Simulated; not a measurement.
Molecule: 1,1-difluoroethane, C₂H₄F₂, net charge 0, singlet state. SMILES: C(C)(F)F
Geometry: optimised at B3LYP-D3(BJ)/def2-TZVP.

Wanted: enthalpy of formation at 298 K, in kcal/mol. Terms: UHF or UKS for open shells; non-relativistic; no dispersion term unless named; spin-orbit terms left out. Ab initio and DFT rows: single points at B3LYP-D3(BJ) geometries, with unscaled harmonic terms from B3LYP/6-31G* at its own minima, enthalpies of formation by atomisation with measured atoms.

```csv
species,coefficient,"E at B3LYP/STO-3G, Eh","E at B3LYP/def2-TZVPD, Eh","H(298 K) - E, kcal/mol"
CC(F)F,+1,-274.42710,-278.43802,41.59
C atom,-2,-37.35240,-37.85953,-
F atom,-2,-98.26898,-99.77110,-
H atom,-4,-0.46753,-0.50215,-
```

The atoms take no thermal term, since their enthalpies of formation at 0 K are used: the result is the sum of coefficient times E, plus the molecule's thermal term, plus number times (enthalpy of formation minus H(298) - H(0)) over the atoms. Measured values of the atoms (G2/97 table in ASE), kcal/mol:

```tsv
atom	number	enthalpy of formation of the gas at 0 K	H(298) - H(0) of the element's standard state
C	2	169.98	0.25
F	2	18.47	1.05
H	4	51.63	1.01
```

Measured values: CRC Handbook, as tabulated in the package chemicals; they hold spin-orbit and core effects, anharmonicity.  Value to compare with, the measured value: -118.8 kcal/mol. 1 Eh = 627.5095 kcal/mol.

### Question
Compute it at each level from the table, and compare with the measured value.

### Answer

- B3LYP/STO-3G: the sum of coefficient times E is -1.31422 Eh, or -824.69 kcal/mol; the thermal terms add 41.59; the atoms' measured terms add 576.78. Result: -206.3 kcal/mol. Its error against the measured value is -87.5 kcal/mol.
- B3LYP/def2-TZVPD: the sum of coefficient times E is -1.16816 Eh, or -733.03 kcal/mol; the thermal terms add 41.59; the atoms' measured terms add 576.78. Result: -114.7 kcal/mol. Its error against the measured value is 4.1 kcal/mol.
